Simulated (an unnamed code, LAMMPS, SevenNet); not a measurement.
## Corundum (α-Al2O3), equilibrium volume per atom

Reference value: 8.49 Å³/atom (measured, 300 K, copied from a table, unchecked, not corrected to a static lattice; as tabulated in BurnMan's mineral tables).

| level (code) | value (Å³/atom) | difference (%) |
|---|---|---|
| ionic model lewis1985c (shell model, LAMMPS) | 8.50 | +0.1 |
| SevenNet-l3i5 | 8.75 | +3.1 |
| LDA (unnamed code) | 8.32 | -2.0 |
| PBE (unnamed code) | 8.76 | +3.2 |
| PBE-D3(BJ) (unnamed code) | 8.60 | +1.3 |
| PBE-D4 (unnamed code) | 8.59 | +1.2 |
| r²SCAN (unnamed code) | 8.49 | 0.0 |

Leaving aside ionic model lewis1985c (such potentials are often fitted to it): The reference is not for a static lattice or low temperature, so close values are not ranked against it.

The measured value isn't corrected to a static lattice, so vibrations enter the comparison. A static lattice is as a rule a little smaller than the measured one.  Cutoffs and k meshes differ between the levels. The unnamed code's density-functional and Hartree–Fock values are scalar-relativistic unless marked +SOC, with PAW data made under PBE.

Empirical potentials (ionic model lewis1985c) are fitted to chosen data: where that held the value shown, agreement is built in, and what lay outside the fit can be far off. Machine-learned potentials (SevenNet-l3i5) are trained on DFT data: a solid inside that data is no test of them.

Differences are worked out from the printed values.

The unnamed code is a program for electronic structure.
